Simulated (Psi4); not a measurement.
Here is a job for Psi4.
```
memory 2 GB

molecule mol {
0 5
C    -0.001952   -0.000610    0.384811
H    -0.007510   -0.002348    1.480948
C    -0.001231    1.447905   -0.097154
H     0.004244    1.484092   -1.184729
H    -0.885739    1.971545    0.258862
H     0.878370    1.973646    0.267812
C     1.255143   -0.722223   -0.094223
H     1.290525   -0.737695   -1.181728
H     2.148630   -0.220467    0.270776
H     1.268406   -1.749298    0.263888
C    -1.252399   -0.725209   -0.106944
H    -1.276709   -0.740752   -1.194752
H    -1.266850   -1.752316    0.251026
H    -2.150735   -0.225585    0.248964
}

set {
  basis 6-31g
  reference uhf
}

energy('scf')
print_variables()
```

Q: Predict the dipole moment from HF/6-31G (Psi4).

A: 1.50 D

Q: Estimate the <S^2> that HF/6-31G returns for this input.

A: 6.016

Q: What nuclear repulsion energy does HF/6-31G give?

A: 135.2175 Eh

Q: Give the total energy at the level HF/6-31G.

A: -156.424114 Ha

These values belong to the state on which the SCF converged, which isn't shown to be the lowest.
